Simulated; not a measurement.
Results of HSE06 (PAW) for bcc Rb.

A relaxed, unreconstructed slab of the (100) face has 4 atoms, two equal faces of 32.969 Å² each and an energy of -13078.8781 eV. A bulk cell of 2 atoms with the same orientation and in-plane k mesh has -6539.6300 eV. Energies are extrapolated to zero smearing.

Numerical settings: plane-wave cutoff 500 eV, 6×6×1 k mesh (along the axes of the cell as run), Fermi–Dirac smearing 0.1 eV, scalar-relativistic PAW data made under PBE.

Worked out: γ = (E_slab − N E_bulk per atom)/2A = [-13078.8781 − 4 × (-6539.6300/2)]/(2 × 32.969) = 0.0058 eV/Å². With 16.022 J/m² per eV/Å² this is 0.09 J/m², or 0.19 eV per surface cell and face.

Note: exact exchange on metals is sensitive to the k mesh and can open a false gap; the run warned that the count of filled bands differs between k points; the run warned that its SCF threshold was loose for the stress; the run warned of electron density left in the vacuum; the run warned that its exchange threshold was loose for the stress.

The program is a code for electronic structure.
